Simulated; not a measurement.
The input (input.yaml):

```yaml
crystal:
  periodic: [false, false, false]
  atoms:
    - { symbol: Si, position_ang: [0.0, 0.0, 0.0] }
    - { symbol: H, position_ang: [0.0, 0.0, 1.46] }
    - { symbol: F, position_ang: [1.4994, 0.0, -0.5295] }
    - { symbol: F, position_ang: [-0.7489, 1.2974, -0.5295] }
    - { symbol: H, position_ang: [-0.6877, -1.1914, -0.4862] }
basis:
  gaussian: { orbitals: def2-SVP }
hamiltonian:
  xc: pbe0
  dispersion: d4
relax:
  f_tol: 0.02
  max_steps: 40
output:
  orbitals: {}
```

Run as:

```bash
$ dft run input.yaml --threads 1 --pin off --max-ram 2048MiB --backend cpu --events-out ev --progress --plain --runs-dir out
```

Hardware: 1 thread of Arm Neoverse V1, with other jobs on the host.

Q: Roughly how long does this run take, and how much memory?

A: 6 s, with a peak of 0.094 GiB, for 4 ionic steps.
